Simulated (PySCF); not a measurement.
# Two-dimensional NMR puzzle

Compound of formula C2H3N3. Correlations simulated from computed shifts and couplings:

HSQC (one-bond C–H):
| δH | δC | ¹J(C,H) (Hz) |
| --- | --- | --- |
| 7.69 | 129.0 | 206 |
| 7.50 | 115.5 | 204 |

HMBC (two and three bonds, |J| ≥ 2.5 Hz):
| δH | δC [abs. J in Hz] |
| --- | --- |
| 7.69 | 115.5 [17.8] |
| 7.50 | 129.0 [11.0] |

- geometry: PBE0-D3(BJ)/def2-SVP
- σ from GIAO-KT2/pcSseg-2
- couplings computed with B3LYP/pcJ-1
- code: PySCF
- single conformer, no solvent model, non-relativistic Hamiltonian

References, each an isolated molecule treated in the same way: ¹H and ¹³C vs TMS.

Exchangeable hydrogens are left out of these lists, and C,H couplings along chains are those of one rotamer, so weak HMBC peaks may be missing or extra.

Task: Assemble the structure.

Result: `N1C=CN=N1`.

Numbering as in the mapped SMILES `[cH:1]1[cH:2][nH:3][n:4][n:5]1` (H(Xn): hydrogen on atom n).

- δC 129.0 is C1, an aromatic CH next to a ring nitrogen (δH 7.69).
- δC 115.5 is C2, an aromatic CH next to a ring nitrogen (δH 7.50).

OH/NH shifts are gas-phase values; hydrogen bonding in solution moves them, usually downfield. Unscaled 3J(H,H) at this level run about 10 % above measured values. Shifts are as computed. Against solution values, carbons near 30 ppm lie about +3 ppm off and those near 130 ppm about -1 ppm. Of 1313 compounds with measured shifts, 239 miss one by over three times the rms of a fit or turn the order of signals round; such compounds aren't used in these exercises.

Wall times with 8 atoms in the input: B3LYP/pcJ-1 indirect spin-spin coupling, 15 s; KT2/pcSseg-2 NMR shielding, 21 s. They ran on one thread of Arm Neoverse V2. The times give a sense of scale, and aren't a controlled comparison. The hosts were shared with other jobs.
